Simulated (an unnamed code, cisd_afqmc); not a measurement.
Species: C₂H₆, charge 0, singlet. C2H6 (ethane, SMILES CC).
B3LYP-D3(BJ)/def2-TZVP minimum from the unnamed code:
```xyz
8

C      0.0020    -0.0069     0.7631
C     -0.0020     0.0069    -0.7631
H      0.0089     1.0066     1.1692
H     -0.8808    -0.5139     1.1578
H      0.8809    -0.5241     1.1531
H     -0.0089    -1.0066    -1.1692
H     -0.8809     0.5241    -1.1531
H      0.8808     0.5139    -1.1578
```
Charge 0, spin multiplicity 1.

Atomisation energy term by term, kcal/mol (programs: unnamed code, cisd_afqmc). Radicals and triplets start from unrestricted determinants; spin-orbit coupling is neglected. Correlated methods leave the cores frozen. Rows without X2C or -DK are non-relativistic. AFQMC/CISD: phaseless, guided by CISD from CCSD amplitudes; bars are statistical, one sigma. Outlying blocks are dropped, and bars are widened where a walk drifts. Over all cases where full CI ran beside it in this data, AFQMC minus full CI had a median of +0.1 mEh and passed +0.4 mEh in a tenth of the cases. CBS(X,Y): correlation extrapolated as X^-3, Hartree-Fock from the larger set (Q,5: extrapolated as (X+1)exp(-9√X)). A bracket is a step between two methods taken in the basis named. '+ core + X2C': CCSD(T) terms for core correlation (cc-pwCVTZ) and scalar relativity (cc-pVTZ-DK). For partners of very few electrons the exact lower level stands in for a higher one.

| term | basis | kcal/mol |
|---|---|---|
| Hartree-Fock | CBS(cc-pVQZ,cc-pV5Z) | 551.64 |
| CCSD correlation | CBS(cc-pVQZ,cc-pV5Z) | 152.62 |
| (T) | CBS(cc-pVQZ,cc-pV5Z) | 6.54 |
| CCSDT(Q) - CCSD(T) | cc-pVDZ | 0.22 |
| core correlation | cc-pwCVTZ | 2.30 |
| scalar relativity | X2C, cc-pVTZ-DK | -0.39 |
| minus zero-point energy | B3LYP-D3(BJ)/def2-TZVP, harmonic | -46.71 |
| sum: D0 |  | 666.2 |

The step beyond CCSD(T) by other levels: AFQMC/CISD in cc-pVDZ -0.25 ± 0.26 kcal/mol.
